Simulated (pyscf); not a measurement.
H₃C–GaH–CH₃ + silanol (HO–SiH₃) -> H₃C–Ga(CH₃)–O–SiH₃ + hydrogen (H₂), a four-centre exchange (singlet surface; Ga–H, H–O broken, Ga–O, H–H formed). Structures and frequencies: ωB97X-D3(BJ)/def2-SVP in PySCF. Energies in eV from the separated reactants.

Small-basis levels: PySCF, no dispersion term, spherical d functions. AM1 to PM7: differences of heats of formation from MOPAC, which are fitted to 298 K values and so differ in kind from electronic energies by zero-point and thermal terms. GFN2-xTB: tblite. Cost: rough CPU time at the saddle relative to B3LYP/6-31G*+LANL2DZ, from one job on a shared machine, too rough to rank the functionals by cost (a pure functional isn't inherently dearer than a hybrid).

```csv
level,barrier,reaction energy,cost
HF/STO-3G,0.94,-0.83,0.07
HF/3-21G,-0.04,-1.70,0.10
HF/6-31G*+LANL2DZ,0.87,-0.96,0.1
BP86/6-31G*+LANL2DZ,___,-1.11,2
B3LYP/STO-3G,-0.30,-1.73,1
B3LYP/6-31G*+LANL2DZ,0.21,-1.14,1
PBE/def2-SVP,-0.04,-0.78,3
B3LYP/def2-SVP,0.21,-0.78,2
GFN2-xTB,-0.15,-0.79,–
PM3,___,-1.68,–
PM6,0.39,-2.24,–
PM7,-0.15,-2.50,–
ωB97M-D3(BJ)/def2-TZVP,___,-0.77,–
```

Problem. Some entries are withheld; supply them.

Solution. 
- BP86/6-31G*+LANL2DZ, barrier: 0.04
- PM3, barrier: -0.23
- ωB97M-D3(BJ)/def2-TZVP, barrier: 0.29

Against the last row the barrier runs from -0.59 (B3LYP/STO-3G) to +0.66 eV (HF/STO-3G). At HF/3-21G, B3LYP/STO-3G, PBE/def2-SVP, GFN2-xTB, PM3, PM7 this geometry lies under one side, so the entry may be no barrier of that level: it is a single point on another level's saddle. ωB97M-D3(BJ)/def2-TZVP has limits of its own. On the reactant side the descent ends in an adduct with a Ga–O contact, 0.60 eV under the separated species and 0.78 eV under the saddle at ωB97X-D3(BJ)/def2-TZVP. What is counted as formed (Ga–O) is already present as a longer contact in the reactant adduct; forming that adduct is a step of its own. At the saddle there is also a short Ga–H contact that neither side keeps. At ωB97X-D3(BJ)/def2-TZVP the barrier from the zero used here is 0.17 eV. One saddle was located; it need not be the lowest between these sides. In the def2 sets elements up to Kr have no core potential.
